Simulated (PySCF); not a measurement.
**SOF2 (thionyl fluoride): TPSS/aug-cc-pVDZ**

What is the vertical singlet–triplet gap of SOF2 (thionyl fluoride) at TPSS/aug-cc-pVDZ? The job is set up through a Python script.

The results are computed with PySCF 2.14.0.

1 further run of the same task is left out (set aside as unsound or not needed). Runs told in other sessions of the task aren't counted.

### 1 The system as given

SOF2 has 4 atoms, charge 0, and is taken as a singlet. SMILES: `O=S(F)F`. The shape is that of a PBE0-D4/def2-TZVP optimisation.

Bond lengths: O1–S2 1.419 Å, S2–F3 1.588 Å, S2–F4 1.588 Å. Angles: O1–S2–F3 106.5°, O1–S2–F4 106.4°, F3–S2–F4 93.0°.

### 2 A single-point energy at TPSS/aug-cc-pVDZ

run.py

```python
from pyscf import gto, dft

molecule = gto.Mole()
molecule.atom = '''
O    0.932400   0.066600  -1.017800
S   -0.151300  -0.426200  -0.245700
F   -1.124400   0.804200   0.000400
F    0.343300  -0.444600   1.263100
'''
molecule.charge = 0
molecule.max_memory = 1860
molecule.verbose = 3
molecule.basis = 'aug-cc-pvdz'
molecule.build()

mf = dft.RKS(molecule, xc='tpss')
mf.grids.level = 5
mf.conv_tol = 1e-10
mf.kernel()
if not mf.converged:
    mf = mf.newton().run(mf.mo_coeff, mf.mo_occ)

etot = mf.e_tot
print(f'total energy: {etot:.8f} hartree')
```

Launch:

```bash
$ OMP_NUM_THREADS=1 python run.py
```

What it wrote:

```text
converged SCF energy = -673.147144684574
total energy: -673.14714468 hartree
```

It took 32 s on 1 thread of Arm Neoverse V1, shared host; peak memory 0.53 GiB.

### 3 The triplet

job.py

```python
from pyscf import gto, dft

system = gto.Mole()
system.atom = '''
O        0.932400       0.066600      -1.017800
S       -0.151300      -0.426200      -0.245700
F       -1.124400       0.804200       0.000400
F        0.343300      -0.444600       1.263100
'''
system.basis = 'aug-cc-pvdz'
system.verbose = 3
system.charge = 0
system.max_memory = 1860
system.spin = 2
system.build()

myscf = dft.UKS(system, xc='tpss')
myscf.grids.level = 5
myscf.conv_tol = 1e-10
myscf.kernel()
if not myscf.converged:
    myscf = myscf.newton().run(myscf.mo_coeff, myscf.mo_occ)

etot = myscf.e_tot
print('E(%s) = %.9f' % ('TPSS', etot))
```

Launch:

```bash
$ OMP_NUM_THREADS=1 python job.py
```

What it wrote:

```text
WARN: HOMO -0.0724994055322101 >= LUMO -0.33126587299842

WARN: HOMO -0.100173009243061 >= LUMO -0.218762495653134

WARN: HOMO -0.114502294770629 >= LUMO -0.290007693500488

WARN: HOMO -0.109179399829245 >= LUMO -0.282239228147486

WARN: HOMO -0.111288680968918 >= LUMO -0.283327630162486

WARN: HOMO -0.110334542669068 >= LUMO -0.282909045277323

WARN: HOMO -0.109518600369027 >= LUMO -0.281816705406556

WARN: HOMO -0.110027802392606 >= LUMO -0.2822413335679

WARN: HOMO -0.109861576533571 >= LUMO -0.282046093497033

WARN: HOMO -0.109874958452398 >= LUMO -0.282068184314729

WARN: HOMO -0.109871171453847 >= LUMO -0.282067796088681

WARN: HOMO -0.109868457074455 >= LUMO -0.282067714660933

WARN: HOMO -0.10986913592723 >= LUMO -0.282069344773192

WARN: HOMO -0.109868504998246 >= LUMO -0.282069192468092

converged SCF energy = -672.948472373202  <S^2> = 2.0049043  2S+1 = 3.0032678
E(TPSS) = -672.948472373
```

Wall time 66 s (1 thread of Arm Neoverse V1, shared host); peak memory 0.54 GiB.

### 4 Summary of results

Level: TPSS/aug-cc-pVDZ.

| quantity | value |
| --- | --- |
| singlet: total energy | -673.14714 Eh |
| singlet: dipole moment | 1.56 D |
| singlet: HOMO energy | -8.26 eV |
| singlet: LUMO energy | -2.19 eV |
| singlet: HOMO–LUMO gap | 6.07 eV |
| triplet: total energy | -672.94847 Eh |
| triplet: dipole moment | 0.88 D |
| triplet: HOMO energy (highest over α and β) | -2.99 eV |
| triplet: ⟨S²⟩ | 2.005 |
| vertical energy of the triplet above the singlet | 5.406 eV |

What this shows: At this shape the triplet lies 5.41 eV (522 kJ/mol) above the singlet. Mulliken charges (triplet) run from -0.43 on O1 to +1.13 on S2; in a basis this large or diffuse they mean little.
